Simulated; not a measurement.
Starting geometry of a relaxation: Methane (intended: SMILES C), bond C1-H5 stretched by 0.9 A.

```xyz
5

C     -0.1591     0.0749     0.0375
H     -0.8829    -0.2249    -0.7092
H     -0.0613     1.1528     0.0308
H     -0.4919    -0.2514     1.0142
H      1.5952    -0.7515    -0.3733
```
Charge 0, spin multiplicity 1.

Question: Where does a relaxation with B3LYP (VWN5)/6-31G*, restricted take it?

Answer: After 6 energy evaluations the energy has fallen by 82.7 kcal/mol and the intended bonds are there. Against the start: Newly counted as bonds: C1–H5 (1.98 → 1.09 Å). The end point (Td): minimum.

Final geometry:
```xyz
5

C      0.0000     0.0000     0.0000
H     -0.7313    -0.3035    -0.7542
H      0.0995     1.0890    -0.0062
H     -0.3361    -0.3297     0.9870
H      0.9679    -0.4558    -0.2265
```

Bonds are judged by distance (1.2 times the sum of covalent radii, 1.32 for bridging hydrogen, 1.5 where pieces are held stiffly; atoms across a flat four-ring of two O, N, S or halogen bridges, and doubly bridged s-block atoms, are not joined).
